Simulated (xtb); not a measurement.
NO (SMILES [N]=O), doublet, geometry from GFN2-xTB. Base run: GFN2-xTB (xtb).

xtb was given this input:
```
$ xtb mol.xyz --gfn 2 --chrg 0 --uhf 1 --json

# file mol.xyz
2

N     -0.00000000    -0.00000000    -0.61623737
O      0.00000000     0.00000000     0.53920770
```

Each row names what was changed in the base input (with any setting that the change needs).

```tsv
change	ΔE vs base (kcal/mol)	SCF cycles
base	0.000	9
charge = 2; multiplicity = 2	1050.0	10
charge = 0; multiplicity = 4	110.0	10
charge = 1; multiplicity = 1	351.2	9
charge = 1; multiplicity = 3	453.5	11
charge = -1; multiplicity = 1	-93.6	9
```

All states are at the same geometry, so the differences are vertical. In GFN-xTB differences between charges lack an empirical shift and aren't ionisation energies, and spin states lack spin polarisation.
